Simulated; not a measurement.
According to PBE in a plane-wave PAW code, CoBr₂ in the CdI2 type structure (P-3m1) relaxes to a = 3.750 Å, c = 7.102 Å. Co has 6 nearest neighbours from 2.59 Å (octahedral); Br has 3 nearest neighbours from 2.59 Å (trigonal pyramidal). Against the elements it lies at -0.31 eV/atom, with no fitted shifts.

It is gapped at this level: 0.39 eV (smallest direct gap 0.41 eV). The valence maximum lies at M and the conduction minimum at K (2 equivalent valleys). The magnetic state found is ferromagnetic. The net moment is 1.00 μB per atom.

Measured, for comparison: ΔH_f (eV/atom) -0.76 [room temperature; 298 K; as given in CRC Handbook of Chemistry and Physics, Standard Thermodynamic Properties of Chemical Substances] against -0.31. The calculation is for a static lattice.

The workflow started from an entry of the Crystallography Open Database (COD). Its standing as an ambient phase is unchecked. Symmetry was held in the PBE relaxation; whether a distortion lowers the energy is not shown. The final state is ferromagnetic, chosen from 5 collinear starts compared on coarse meshes (ties went to the first, and starts can fall back to one state), not a proven ground state. The volume lies over 15 % above that of the usual cell of this phase: another minimum, or an error of the functional. No Hubbard U is applied. A crystal of weakly bound layers computed without a dispersion correction: the cell and the soft elastic constants depend strongly on that. The references are the lowest solids computed at this level, not always the standard phases. Spin–orbit coupling is left out wherever it is not named.

Potentials: the later of the program's two PAW sets.
